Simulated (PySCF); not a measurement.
# CH5NSi: NMR shifts at several levels of theory

How much do the NMR shifts of CH5NSi (`C=N[SiH3]`) depend on the level of theory, and what does each level cost?

The runs use PySCF 2.14.0, with density-fitted response routines of our own; the level of theory stands in each step. All values are computed, except where a source is named. Atoms are numbered from 0 throughout.

## (1) Starting geometry

8 atoms, charge 0, multiplicity 1; geometry from: PBE0-D3(BJ)/def2-SVP.

Bonds of the start (Å): C0–N1 1.26, N1–Si2 1.76, C0–H3 1.11, C0–H4 1.11, Si2–H5 1.49, Si2–H6 1.49, Si2–H7 1.50.

## (2) Nuclear shieldings: PBE0/pcSseg-2

The job: settings as JSON, then the geometry in Å.

```
{"job": {"kind": "nmr", "xc": "PBE0", "basis": "pcSseg-2", "pop": false}, "charge": 0, "multiplicity": 1}
C      1.531166    -0.063050     0.005319
N      0.472305    -0.406723     0.598448
Si    -1.153020    -0.009318     0.065794
H      1.565626     0.533945    -0.933169
H      2.519777    -0.352662     0.409615
H     -1.813718     0.773409     1.149028
H     -1.895416    -1.285127    -0.142021
H     -1.164719     0.789399    -1.207412
```

Level: GIAO PBE0/pcSseg-2 NMR shielding, non-relativistic, gas phase.

Run with:

```console
$ OMP_NUM_THREADS=1 python probes_run.py task.json out
```

The driver reads the jobs from task.json and runs them one after another.

The program printed:

```text
coarse grid: 6872 points
cycle   1  E = -385.1091699780  dE =  3.417e-02  |g| = 3.696e-01  |ddm| = 1.946e+00
cycle   2  E = -385.0351980013  dE =  7.397e-02  |g| = 6.793e-01  |ddm| = 8.110e-01
cycle   3  E = -385.1394879031  dE = -1.043e-01  |g| = 5.785e-02  |ddm| = 5.551e-01
cycle   4  E = -385.1400605456  dE = -5.726e-04  |g| = 2.528e-02  |ddm| = 4.836e-02
cycle   5  E = -385.1402142478  dE = -1.537e-04  |g| = 4.213e-03  |ddm| = 2.077e-02
cycle   6  E = -385.1402183161  dE = -4.068e-06  |g| = 6.015e-04  |ddm| = 3.489e-03
final grid: 60992 points
cycle   7  E = -385.1466961061  dE = -3.045e-05  |g| = 4.697e-03  |ddm| = 1.754e-02
cycle   8  E = -385.1466926153  dE =  3.491e-06  |g| = 6.096e-03  |ddm| = 8.261e-03
cycle   9  E = -385.1467010276  dE = -8.412e-06  |g| = 1.203e-03  |ddm| = 5.039e-03
cycle  10  E = -385.1467013229  dE = -2.952e-07  |g| = 3.148e-04  |ddm| = 7.674e-04
cycle  11  E = -385.1467013451  dE = -2.224e-08  |g| = 4.290e-05  |ddm| = 1.853e-04
cycle  12  E = -385.1467013454  dE = -3.179e-10  |g| = 7.422e-06  |ddm| = 4.015e-05
converged SCF energy = -385.1467013454

GIAO shielding tensors (ppm)
atom      isotropic    diamagn.    paramagn.     s11        s22        s33       span
  0 C        2.323     250.303    -247.980    -99.160    -12.115    118.244    217.404
  1 N     -157.021     324.396    -481.418   -566.703   -191.090    286.729    853.433
  2 Si     385.084     878.050    -492.965    322.744    379.183    453.326    130.583
  3 H       22.461      30.412      -7.951     20.576     22.335     24.473      3.898
  4 H       22.554      28.368      -5.814     21.901     22.350     23.410      1.509
  5 H       26.234      28.704      -2.471     24.271     24.890     29.539      5.268
  6 H       26.225      28.696      -2.471     24.249     24.899     29.526      5.277
  7 H       26.563      29.384      -2.820     24.664     24.787     30.240      5.576
```

Run time: 11 s. Hardware: 1 thread of Arm Neoverse V2, shared host; peak memory 0.85 GiB.

The references, computed at this level on geometries of the same kind, shield at (ppm): 1H TMS 31.25, 13C TMS 184.1, 29Si TMS 341.3, 15N NH3 261.7. Their shielding less the atom's gives the shift. The references are single molecules in the gas phase, so shifts against H2O, NH3, PH3, H3PO4 or CFCl3 are not on the usual liquid scales and can be off by tens of ppm. Atoms listed in one row are averaged.

| atoms | environment | σ (ppm) | δ (ppm) |
| --- | --- | --- | --- |
| C0 | C=N carbon | 2.3 | 181.8 |
| H3 | hydrogen on a C=N carbon | 22.46 | 8.78 |
| H4 | hydrogen on a C=N carbon | 22.55 | 8.69 |
| H5, H6, H7 | hydrogen on a silicon bonded to N | 26.34 | 4.90 |
| N1 | imine nitrogen | -157.0 | 418.7 |
| Si2 | silicon bonded to N, 3 H | 385.1 | -43.8 |

## (3) Nuclear shieldings: mPW1PW91/pcSseg-2

Settings changed since step 2:

```diff
@@ -1,2 +1,2 @@
-{"job": {"kind": "nmr", "xc": "PBE0", "basis": "pcSseg-2", "pop": false}, "charge": 0, "multiplicity": 1}
+{"job": {"kind": "nmr", "xc": "mPW1PW91", "basis": "pcSseg-2", "pop": false}, "charge": 0, "multiplicity": 1}
 C      1.531166    -0.063050     0.005319
```

Method: GIAO mPW1PW91/pcSseg-2 NMR shielding, non-relativistic, gas phase.

The program printed:

```text
coarse grid: 6872 points
cycle   1  E = -385.3341166902  dE =  3.411e-02  |g| = 3.783e-01  |ddm| = 1.941e+00
cycle   2  E = -385.2561635169  dE =  7.795e-02  |g| = 6.965e-01  |ddm| = 8.350e-01
cycle   3  E = -385.3659907742  dE = -1.098e-01  |g| = 5.786e-02  |ddm| = 5.781e-01
cycle   4  E = -385.3665709804  dE = -5.802e-04  |g| = 2.603e-02  |ddm| = 5.017e-02
cycle   5  E = -385.3667344229  dE = -1.634e-04  |g| = 4.078e-03  |ddm| = 2.088e-02
cycle   6  E = -385.3667381933  dE = -3.770e-06  |g| = 6.168e-04  |ddm| = 3.392e-03
final grid: 60992 points
cycle   7  E = -385.3728252292  dE = -2.675e-05  |g| = 3.446e-03  |ddm| = 1.791e-02
cycle   8  E = -385.3728235878  dE =  1.641e-06  |g| = 4.373e-03  |ddm| = 6.108e-03
cycle   9  E = -385.3728279396  dE = -4.352e-06  |g| = 8.263e-04  |ddm| = 3.631e-03
cycle  10  E = -385.3728280725  dE = -1.329e-07  |g| = 2.876e-04  |ddm| = 5.760e-04
cycle  11  E = -385.3728280912  dE = -1.863e-08  |g| = 3.078e-05  |ddm| = 1.596e-04
cycle  12  E = -385.3728280913  dE = -1.825e-10  |g| = 5.634e-06  |ddm| = 2.979e-05
converged SCF energy = -385.3728280913

GIAO shielding tensors (ppm)
atom      isotropic    diamagn.    paramagn.     s11        s22        s33       span
  0 C        1.963     250.501    -248.538   -100.174    -11.800    117.864    218.038
  1 N     -157.268     324.283    -481.551   -565.936   -192.215    286.347    852.284
  2 Si     384.100     878.144    -494.044    322.863    378.350    451.086    128.223
  3 H       22.542      30.422      -7.880     20.641     22.393     24.591      3.950
  4 H       22.627      28.353      -5.725     21.986     22.411     23.485      1.500
  5 H       26.316      28.773      -2.457     24.358     24.970     29.620      5.262
  6 H       26.307      28.764      -2.457     24.336     24.978     29.606      5.270
  7 H       26.635      29.467      -2.831     24.719     24.884     30.302      5.583
```

Run time: 11 s. Hardware: 1 thread of Arm Neoverse V2, shared host; peak memory 0.85 GiB.

In short: δ C0 181.6, N1 417.8, Si2 -44.1, H3 8.75, H4 8.67 ppm.

## (4) NMR shieldings: WP04/pcSseg-2

Settings changed since step 3:

```diff
@@ -1,2 +1,2 @@
-{"job": {"kind": "nmr", "xc": "mPW1PW91", "basis": "pcSseg-2", "pop": false}, "charge": 0, "multiplicity": 1}
+{"job": {"kind": "nmr", "xc": "WP04", "basis": "pcSseg-2", "pop": false}, "charge": 0, "multiplicity": 1}
 C      1.531166    -0.063050     0.005319
```

Level: GIAO WP04/pcSseg-2 NMR shielding, non-relativistic, gas phase.

The program printed:

```text
coarse grid: 6872 points
cycle   1  E = -390.8711278498  dE =  3.229e-02  |g| = 6.128e-01  |ddm| = 1.911e+00
cycle   2  E = -390.5844077768  dE =  2.867e-01  |g| = 1.221e+00  |ddm| = 1.536e+00
cycle   3  E = -390.9457011333  dE = -3.613e-01  |g| = 1.660e-01  |ddm| = 1.243e+00
cycle   4  E = -390.9512929754  dE = -5.592e-03  |g| = 6.524e-02  |ddm| = 1.236e-01
cycle   5  E = -390.9523829836  dE = -1.090e-03  |g| = 7.775e-03  |ddm| = 5.176e-02
cycle   6  E = -390.9523938960  dE = -1.091e-05  |g| = 1.114e-03  |ddm| = 6.447e-03
cycle   7  E = -390.9523941703  dE = -2.743e-07  |g| = 2.754e-04  |ddm| = 1.158e-03
final grid: 60992 points
cycle   8  E = -390.9630712154  dE = -4.053e-05  |g| = 4.597e-03  |ddm| = 2.193e-02
cycle   9  E = -390.9630660457  dE =  5.170e-06  |g| = 6.522e-03  |ddm| = 8.116e-03
cycle  10  E = -390.9630753415  dE = -9.296e-06  |g| = 1.803e-03  |ddm| = 5.241e-03
cycle  11  E = -390.9630759927  dE = -6.511e-07  |g| = 4.466e-04  |ddm| = 1.064e-03
cycle  12  E = -390.9630760393  dE = -4.657e-08  |g| = 9.737e-05  |ddm| = 3.195e-04
cycle  13  E = -390.9630760413  dE = -2.042e-09  |g| = 1.007e-05  |ddm| = 9.064e-05
cycle  14  E = -390.9630760413  dE = -2.444e-11  |g| = 1.101e-06  |ddm| = 8.970e-06
converged SCF energy = -390.9630760413

GIAO shielding tensors (ppm)
atom      isotropic    diamagn.    paramagn.     s11        s22        s33       span
  0 C       -5.416     250.746    -256.162   -112.164    -12.294    108.210    220.374
  1 N     -156.795     323.462    -480.257   -543.208   -199.369    272.193    815.401
  2 Si     376.234     879.776    -503.542    326.200    373.125    429.377    103.177
  3 H       23.254      30.936      -7.681     21.278     22.972     25.514      4.236
  4 H       23.351      28.715      -5.364     22.736     23.031     24.286      1.550
  5 H       27.307      29.470      -2.164     25.391     25.923     30.606      5.215
  6 H       27.299      29.456      -2.158     25.370     25.932     30.595      5.225
  7 H       27.548      30.358      -2.810     25.581     25.924     31.138      5.558
```

Run time: 11 s. Hardware: 1 thread of Arm Neoverse V2, shared host; peak memory 0.85 GiB.

This run: δ C0 177.5, N1 401.5, Si2 -48.2, H3 8.36, H4 8.26 ppm.

## (5) Shielding tensors: B97-2/pcSseg-2

Settings changed since step 4:

```diff
@@ -1,2 +1,2 @@
-{"job": {"kind": "nmr", "xc": "WP04", "basis": "pcSseg-2", "pop": false}, "charge": 0, "multiplicity": 1}
+{"job": {"kind": "nmr", "xc": "B97-2", "basis": "pcSseg-2", "pop": false}, "charge": 0, "multiplicity": 1}
 C      1.531166    -0.063050     0.005319
```

Level: GIAO B97-2/pcSseg-2 NMR shielding, non-relativistic, gas phase.

The program printed:

```text
coarse grid: 6872 points
cycle   1  E = -385.3275288502  dE =  2.983e-02  |g| = 3.809e-01  |ddm| = 1.951e+00
cycle   2  E = -385.2376711835  dE =  8.986e-02  |g| = 7.288e-01  |ddm| = 8.843e-01
cycle   3  E = -385.3602373053  dE = -1.226e-01  |g| = 6.101e-02  |ddm| = 6.212e-01
cycle   4  E = -385.3609104136  dE = -6.731e-04  |g| = 2.857e-02  |ddm| = 5.512e-02
cycle   5  E = -385.3611134264  dE = -2.030e-04  |g| = 3.690e-03  |ddm| = 2.264e-02
cycle   6  E = -385.3611165543  dE = -3.128e-06  |g| = 5.891e-04  |ddm| = 3.154e-03
final grid: 60992 points
cycle   7  E = -385.3652197748  dE = -4.024e-05  |g| = 3.107e-03  |ddm| = 2.483e-02
cycle   8  E = -385.3652199332  dE = -1.584e-07  |g| = 1.678e-03  |ddm| = 1.922e-03
cycle   9  E = -385.3652202163  dE = -2.831e-07  |g| = 1.001e-03  |ddm| = 1.366e-03
cycle  10  E = -385.3652204386  dE = -2.223e-07  |g| = 2.496e-04  |ddm| = 5.961e-04
cycle  11  E = -385.3652204517  dE = -1.303e-08  |g| = 7.194e-05  |ddm| = 2.282e-04
cycle  12  E = -385.3652204527  dE = -1.092e-09  |g| = 6.519e-06  |ddm| = 5.715e-05
cycle  13  E = -385.3652204528  dE = -1.239e-11  |g| = 9.961e-07  |ddm| = 7.163e-06
converged SCF energy = -385.3652204528

GIAO shielding tensors (ppm)
atom      isotropic    diamagn.    paramagn.     s11        s22        s33       span
  0 C        6.028     250.870    -244.842    -94.114     -5.583    117.782    211.896
  1 N     -145.219     324.614    -469.833   -538.596   -181.661    284.599    823.195
  2 Si     392.012     878.259    -486.247    332.734    386.712    456.589    123.855
  3 H       22.628      30.566      -7.938     20.736     22.458     24.690      3.955
  4 H       22.743      28.374      -5.630     22.062     22.605     23.563      1.501
  5 H       26.455      28.911      -2.457     24.494     25.111     29.759      5.265
  6 H       26.446      28.901      -2.455     24.472     25.120     29.746      5.274
  7 H       26.758      29.638      -2.879     24.861     25.001     30.414      5.553
```

Wall time 10 s (1 thread of Arm Neoverse V2, shared host); peak memory 0.85 GiB.

Key values: δ C0 177.4, N1 404.8, Si2 -44.4, H3 8.73, H4 8.62 ppm.

## (6) Shielding tensors: BHandHLYP/pcSseg-2

Settings changed since step 5:

```diff
@@ -1,2 +1,2 @@
-{"job": {"kind": "nmr", "xc": "B97-2", "basis": "pcSseg-2", "pop": false}, "charge": 0, "multiplicity": 1}
+{"job": {"kind": "nmr", "xc": "BHandHLYP", "basis": "pcSseg-2", "pop": false}, "charge": 0, "multiplicity": 1}
 C      1.531166    -0.063050     0.005319
```

Method: GIAO BHandHLYP/pcSseg-2 NMR shielding, non-relativistic, gas phase.

The program printed:

```text
coarse grid: 6872 points
cycle   1  E = -385.2892547838  dE =  3.426e-02  |g| = 3.723e-01  |ddm| = 1.921e+00
cycle   2  E = -385.2717591107  dE =  1.750e-02  |g| = 4.931e-01  |ddm| = 5.535e-01
cycle   3  E = -385.3236050042  dE = -5.185e-02  |g| = 3.862e-02  |ddm| = 3.390e-01
cycle   4  E = -385.3239950712  dE = -3.901e-04  |g| = 1.483e-02  |ddm| = 4.168e-02
cycle   5  E = -385.3240419472  dE = -4.688e-05  |g| = 2.527e-03  |ddm| = 1.326e-02
cycle   6  E = -385.3240442874  dE = -2.340e-06  |g| = 1.307e-03  |ddm| = 3.310e-03
final grid: 60992 points
cycle   7  E = -385.3301294375  dE = -9.569e-06  |g| = 1.980e-03  |ddm| = 1.010e-02
cycle   8  E = -385.3301297846  dE = -3.471e-07  |g| = 1.582e-03  |ddm| = 2.596e-03
cycle   9  E = -385.3301303907  dE = -6.060e-07  |g| = 1.113e-04  |ddm| = 1.140e-03
cycle  10  E = -385.3301303939  dE = -3.196e-09  |g| = 4.472e-05  |ddm| = 1.500e-04
cycle  11  E = -385.3301303944  dE = -4.748e-10  |g| = 1.928e-05  |ddm| = 4.251e-05
converged SCF energy = -385.3301303944

GIAO shielding tensors (ppm)
atom      isotropic    diamagn.    paramagn.     s11        s22        s33       span
  0 C        4.942     248.693    -243.751   -105.480     -1.305    121.611    227.091
  1 N     -163.390     324.776    -488.166   -578.885   -201.230    289.946    868.831
  2 Si     391.860     876.498    -484.638    334.789    386.997    453.793    119.003
  3 H       22.942      30.660      -7.718     20.867     22.637     25.321      4.453
  4 H       22.978      28.564      -5.586     22.133     22.713     24.088      1.955
  5 H       26.662      28.808      -2.147     24.667     25.209     30.110      5.443
  6 H       26.652      28.800      -2.148     24.645     25.216     30.095      5.450
  7 H       26.972      29.505      -2.532     24.952     25.340     30.625      5.673
```

Run time: 9.2 s. Hardware: 1 thread of Arm Neoverse V2, shared host; peak memory 0.85 GiB.

This run: δ C0 179.3, N1 423.2, Si2 -46.1, H3 8.51, H4 8.47 ppm.

## (7) Shielding tensors: CAM-B3LYP/pcSseg-2

Settings changed since step 6:

```diff
@@ -1,2 +1,2 @@
-{"job": {"kind": "nmr", "xc": "BHandHLYP", "basis": "pcSseg-2", "pop": false}, "charge": 0, "multiplicity": 1}
+{"job": {"kind": "nmr", "xc": "CAM-B3LYP", "basis": "pcSseg-2", "pop": false}, "charge": 0, "multiplicity": 1}
 C      1.531166    -0.063050     0.005319
```

Level: GIAO CAM-B3LYP/pcSseg-2 NMR shielding, non-relativistic, gas phase.

The program printed:

```text
coarse grid: 6872 points
cycle   1  E = -385.3015928174  dE =  2.531e-02  |g| = 4.078e-01  |ddm| = 1.924e+00
cycle   2  E = -385.2663991518  dE =  3.519e-02  |g| = 5.969e-01  |ddm| = 6.398e-01
cycle   3  E = -385.3403393400  dE = -7.394e-02  |g| = 3.804e-02  |ddm| = 3.891e-01
cycle   4  E = -385.3406495171  dE = -3.102e-04  |g| = 1.800e-02  |ddm| = 4.221e-02
cycle   5  E = -385.3407158722  dE = -6.636e-05  |g| = 3.367e-03  |ddm| = 1.652e-02
cycle   6  E = -385.3407192517  dE = -3.379e-06  |g| = 1.238e-03  |ddm| = 3.908e-03
final grid: 60992 points
cycle   7  E = -385.3494744772  dE = -1.560e-05  |g| = 2.578e-03  |ddm| = 1.161e-02
cycle   8  E = -385.3494748046  dE = -3.275e-07  |g| = 2.250e-03  |ddm| = 3.412e-03
cycle   9  E = -385.3494759452  dE = -1.141e-06  |g| = 3.523e-04  |ddm| = 1.670e-03
cycle  10  E = -385.3494759623  dE = -1.714e-08  |g| = 1.728e-04  |ddm| = 2.928e-04
cycle  11  E = -385.3494759687  dE = -6.320e-09  |g| = 3.783e-05  |ddm| = 9.489e-05
cycle  12  E = -385.3494759689  dE = -2.899e-10  |g| = 4.450e-06  |ddm| = 3.300e-05
converged SCF energy = -385.3494759689

GIAO shielding tensors (ppm)
atom      isotropic    diamagn.    paramagn.     s11        s22        s33       span
  0 C       -0.537     248.172    -248.709   -105.410    -14.336    118.136    223.546
  1 N     -167.679     324.032    -491.711   -588.384   -202.132    287.478    875.862
  2 Si     376.382     877.228    -500.845    312.792    371.377    444.978    132.186
  3 H       22.667      30.415      -7.748     20.857     22.541     24.604      3.746
  4 H       22.757      28.677      -5.919     21.976     22.617     23.679      1.703
  5 H       26.409      28.623      -2.214     24.473     25.052     29.702      5.229
  6 H       26.399      28.616      -2.217     24.449     25.061     29.687      5.238
  7 H       26.763      29.224      -2.462     24.824     25.097     30.366      5.542
```

It took 15 s on 1 thread of Arm Neoverse V2, shared host; peak memory 0.89 GiB.

Key values: δ C0 183.1, N1 429.5, Si2 -47.4, H3 8.67, H4 8.58 ppm.

## (8) NMR shieldings: wB97X-D/pcSseg-2

Settings changed since step 7:

```diff
@@ -1,2 +1,2 @@
-{"job": {"kind": "nmr", "xc": "CAM-B3LYP", "basis": "pcSseg-2", "pop": false}, "charge": 0, "multiplicity": 1}
+{"job": {"kind": "nmr", "xc": "wB97X-D", "basis": "pcSseg-2", "pop": false}, "charge": 0, "multiplicity": 1}
 C      1.531166    -0.063050     0.005319
```

With the program's defaults for keys left out, this is: GIAO wB97X-D/pcSseg-2 NMR shielding, non-relativistic, gas phase.

The program printed:

```text
coarse grid: 6872 points
cycle   1  E = -385.2983464580  dE =  2.106e-02  |g| = 4.151e-01  |ddm| = 1.931e+00
cycle   2  E = -385.2799325505  dE =  1.841e-02  |g| = 5.424e-01  |ddm| = 5.628e-01
cycle   3  E = -385.3403918265  dE = -6.046e-02  |g| = 3.347e-02  |ddm| = 3.236e-01
cycle   4  E = -385.3407298513  dE = -3.380e-04  |g| = 1.681e-02  |ddm| = 4.546e-02
cycle   5  E = -385.3407952803  dE = -6.543e-05  |g| = 2.882e-03  |ddm| = 1.724e-02
cycle   6  E = -385.3407990952  dE = -3.815e-06  |g| = 1.220e-03  |ddm| = 5.668e-03
final grid: 60992 points
cycle   7  E = -385.3516132950  dE = -8.584e-05  |g| = 6.024e-03  |ddm| = 2.968e-02
cycle   8  E = -385.3516116521  dE =  1.643e-06  |g| = 6.854e-03  |ddm| = 8.026e-03
cycle   9  E = -385.3516207955  dE = -9.143e-06  |g| = 8.790e-04  |ddm| = 3.867e-03
cycle  10  E = -385.3516209424  dE = -1.469e-07  |g| = 2.904e-04  |ddm| = 7.208e-04
cycle  11  E = -385.3516209661  dE = -2.367e-08  |g| = 4.340e-05  |ddm| = 2.584e-04
cycle  12  E = -385.3516209668  dE = -6.961e-10  |g| = 1.290e-05  |ddm| = 7.871e-05
converged SCF energy = -385.3516209668

GIAO shielding tensors (ppm)
atom      isotropic    diamagn.    paramagn.     s11        s22        s33       span
  0 C        1.687     250.329    -248.642   -102.223    -12.510    119.792    222.015
  1 N     -158.980     324.239    -483.218   -571.092   -194.522    288.674    859.765
  2 Si     385.446     877.716    -492.270    324.190    380.161    451.987    127.797
  3 H       22.671      30.551      -7.879     20.756     22.521     24.737      3.981
  4 H       22.739      28.371      -5.632     22.118     22.467     23.632      1.515
  5 H       26.408      28.729      -2.321     24.453     25.042     29.730      5.277
  6 H       26.399      28.721      -2.322     24.429     25.051     29.716      5.286
  7 H       26.732      29.449      -2.717     24.745     25.070     30.381      5.636
```

Run time: 13 s. Hardware: 1 thread of Arm Neoverse V2, shared host; peak memory 0.88 GiB.

In short: δ C0 182.7, N1 419.0, Si2 -44.7, H3 8.68, H4 8.62 ppm.

## (9) Nuclear shieldings: LC-wPBE/pcSseg-2

Settings changed since step 8:

```diff
@@ -1,2 +1,2 @@
-{"job": {"kind": "nmr", "xc": "wB97X-D", "basis": "pcSseg-2", "pop": false}, "charge": 0, "multiplicity": 1}
+{"job": {"kind": "nmr", "xc": "LC-wPBE", "basis": "pcSseg-2", "pop": false}, "charge": 0, "multiplicity": 1}
 C      1.531166    -0.063050     0.005319
```

With the program's defaults for keys left out, this is: GIAO LC-wPBE/pcSseg-2 NMR shielding, non-relativistic, gas phase.

The program printed:

```text
coarse grid: 6872 points
cycle   1  E = -385.1768370291  dE =  1.867e-02  |g| = 4.283e-01  |ddm| = 1.927e+00
cycle   2  E = -385.1760036909  dE =  8.333e-04  |g| = 4.890e-01  |ddm| = 4.840e-01
cycle   3  E = -385.2223605327  dE = -4.636e-02  |g| = 3.932e-02  |ddm| = 2.691e-01
cycle   4  E = -385.2228885270  dE = -5.280e-04  |g| = 1.651e-02  |ddm| = 5.109e-02
cycle   5  E = -385.2229622925  dE = -7.377e-05  |g| = 2.750e-03  |ddm| = 1.966e-02
cycle   6  E = -385.2229675800  dE = -5.288e-06  |g| = 1.070e-03  |ddm| = 6.676e-03
final grid: 60992 points
cycle   7  E = -385.2332964061  dE = -5.992e-05  |g| = 5.477e-03  |ddm| = 2.071e-02
cycle   8  E = -385.2332985077  dE = -2.102e-06  |g| = 4.062e-03  |ddm| = 4.416e-03
cycle   9  E = -385.2333011073  dE = -2.600e-06  |g| = 8.709e-04  |ddm| = 2.309e-03
cycle  10  E = -385.2333011329  dE = -2.553e-08  |g| = 2.281e-04  |ddm| = 5.936e-04
cycle  11  E = -385.2333011758  dE = -4.289e-08  |g| = 5.960e-05  |ddm| = 2.538e-04
cycle  12  E = -385.2333011773  dE = -1.568e-09  |g| = 1.591e-05  |ddm| = 9.889e-05
cycle  13  E = -385.2333011776  dE = -2.628e-10  |g| = 3.001e-06  |ddm| = 6.165e-05
converged SCF energy = -385.2333011776

GIAO shielding tensors (ppm)
atom      isotropic    diamagn.    paramagn.     s11        s22        s33       span
  0 C       -0.507     248.733    -249.240   -108.127    -19.384    125.988    234.115
  1 N     -157.732     324.307    -482.038   -576.916   -193.789    297.510    874.426
  2 Si     388.600     877.438    -488.838    326.507    384.419    454.873    128.366
  3 H       22.702      30.481      -7.779     20.771     22.538     24.796      4.025
  4 H       22.704      28.616      -5.912     22.101     22.360     23.651      1.550
  5 H       26.424      28.683      -2.259     24.456     25.042     29.774      5.318
  6 H       26.413      28.677      -2.263     24.430     25.051     29.759      5.329
  7 H       26.785      29.347      -2.562     24.670     25.207     30.477      5.807
```

It took 17 s on 1 thread of Arm Neoverse V2, shared host; peak memory 0.82 GiB.

In short: δ C0 188.8, N1 421.8, Si2 -41.9, H3 8.62, H4 8.61 ppm.

(Part 1 of 2 ends here.)
